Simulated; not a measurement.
System: K3Sb (P6₃/mmc, No. 194). Method: LDA (plane waves, PAW).

Numerical settings: plane-wave cutoff 520 eV, 6×6×4 k mesh (along the axes of the cell as run), Fermi–Dirac smearing 0.01 eV, scalar-relativistic PAW data made under PBE.

Cell (measured lattice):

K3Sb is taken in the hexagonal space group P6₃/mmc (No. 194), Pearson symbol hP8. Conventional cell: a = b = 6.0250 Å, c = 10.6930 Å, α = β = 90.00°, γ = 120.00°. Sb on 2c has 5 K at 3.479–3.561 Å and 6 K at 3.910 Å. K1 on 2b is coordinated by 3 Sb at 3.479 Å (trigonal planar). K2 on 4f has 1 Sb at 3.561 Å and 3 Sb at 3.910 Å (tetrahedral). (Neighbours: up to the widest gap in distance over summed covalent radii, below 1.35, at either atom; cation-cation and far metal-metal contacts left out.)

Problem. Estimate the band gap and smallest direct gap on the k points sampled that the calculation returns.

Solution. 
- band gap = 0.34 eV
- smallest direct gap on the k points sampled = 0.37 eV

Note: cell and atoms aren't relaxed at this level (largest force component 0.03 eV/Å, pressure -1.0 GPa).

Spin–orbit coupling is not included; with these elements it can move the gap by several tenths of an eV or more.

The computed numbers hold no vibrational or temperature effects.

The program is a code for electronic structure.
